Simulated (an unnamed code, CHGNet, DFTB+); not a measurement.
**Cohesive energy of rhombohedral A7 As: levels of theory against measurement**

Reference value: 2.96 eV/atom (measured, 0 K, copied from a table, unchecked, 0 K, 1 atm; zero-point vibration energy not added; as tabulated in Kittel's textbook).

| level (code) | value (eV/atom) | cell (Å³/atom) | difference (eV/atom) |
|---|---|---|---|
| GFN1-xTB as cut by DFTB+ | 5.52 | 19.36 | +2.56 |
| CHGNet 0.3.0 | 3.33 | 31.72 | +0.37 |
| CHGNet-r²SCAN | 3.75 | 39.14 | +0.79 |
| LDA (unnamed code) | 3.99 | 20.38 | +1.03 |
| PBE (unnamed code) | 2.97 | 22.79 | +0.01 |
| PBEsol (unnamed code) | 3.41 | 20.87 | +0.45 |
| r²SCAN (unnamed code) | 2.87 | 28.43 | -0.09 |
| HSE06 (unnamed code) | 2.74 | 22.48 | -0.22 |
| PBE0 (unnamed code) | 2.77 | 31.12 | -0.19 |
| r²SCAN0 (unnamed code) | 2.69 | 28.59 | -0.27 |
| Hartree–Fock (unnamed code) | 0.79 | 42.62 | -2.17 |

Leaving aside GFN1-xTB as cut by DFTB+ (doubt noted below), CHGNet 0.3.0 (doubt noted below), CHGNet-r²SCAN (doubt noted below): Once the reference is moved by up to 0.20 eV/atom (a margin picked here for doubts on the reference and the settings, and for temperature and zero-point motion) and values within 0.03 eV/atom count as equal, the nearest can be PBE (+0.01 eV/atom), r²SCAN (-0.09 eV/atom), PBE0 (-0.19 eV/atom) or HSE06 (-0.22 eV/atom). Farthest off among them: Hartree–Fock (-2.17 eV/atom).

Free atoms are spin-polarised, in the lowest state found; at levels without +SOC their spin–orbit coupling is left out. The measured value isn't corrected to a static lattice, so vibrations enter the comparison.  GFN1-xTB as cut by DFTB+: the free atoms are run in the same model without spin. GFN1-xTB as cut by DFTB+: the method was fitted mainly to molecules. GFN1-xTB as cut by DFTB+: codes differ in how they cut the long-range tail of xTB's charge interaction in a crystal, so the value belongs to this code. CHGNet 0.3.0, CHGNet-r²SCAN: the cell has another shape than the first-principles one, perhaps another minimum in the same group. CHGNet 0.3.0, CHGNet-r²SCAN: free atoms can lie outside what these potentials were trained on. LDA: LDA has no dispersion term either, though it tends to give short spacings of layers, chains or molecules. PBE, r²SCAN: for a layered or molecular solid the relaxed cell lies over 5 % above the published volume, where the minimum can be shallow. r²SCAN, PBE0, r²SCAN0: the layers have moved far apart and a gap has opened (0.63, 2.44 and 2.05 eV), whereas real arsenic is a semimetal with closer layers, so a cohesive energy near the measured one doesn't mean that these levels describe the crystal well. PBE, PBEsol, r²SCAN, HSE06, PBE0, r²SCAN0, Hartree–Fock: the cell comes from a level without a dispersion term, which matters for the spacing of layers, chains or molecules. Each level is taken at its own relaxed cell. Cutoffs and k meshes differ between the levels. The unnamed code's density-functional and Hartree–Fock values are scalar-relativistic unless marked +SOC, with PAW data made under PBE.

Machine-learned potentials (CHGNet 0.3.0, CHGNet-r²SCAN) are trained on DFT data: a solid inside that data is no test of them.

Differences are worked out from the printed values.

The unnamed code is a quantum-chemistry and plane-wave program.
